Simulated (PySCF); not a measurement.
Input file for PySCF: U-HF/6-31G* on CH6Si (SMILES C[SiH3]), a point of a bond scan (R = 3.752 Å).

```python
from pyscf import gto, scf, dft, mp
from pyscf.data.elements import chemcore

mol = gto.M(
    atom='''
    C    -1.23648686   -0.11630014    0.01880170
    Si    2.49886490    0.23503552   -0.03799710
    H    -1.68363263    0.59555750    0.71505463
    H    -1.52801724   -1.12125862    0.32947400
    H    -1.65959714    0.06752666   -0.97045772
    H     2.88852589    1.60245254   -0.46081967
    H     3.10037215   -0.73472685   -0.98572802
    H     3.06765155   -0.01589459    1.30883614
    ''',
    basis='6-31g*',
    cart=True,
    charge=0, spin=0, verbose=3, max_memory=1800)
mf = scf.UHF(mol)
mf.conv_tol = 1e-8
mf.max_cycle = 100
mf.init_guess_breaksym = True
mf.kernel()
if not mf.converged:
    mf = mf.newton().run(mf.mo_coeff, mf.mo_occ)
for _ in range(4):
    mo, _, stable, _ = mf.stability(return_status=True)
    if stable:
        break
    mf.kernel(mf.make_rdm1(mo, mf.mo_occ))
```

Q: Predict the final total energy.

A: -330.1539 hartree. Its determinant has ⟨S²⟩ = 0.97, a mixture of spin states.
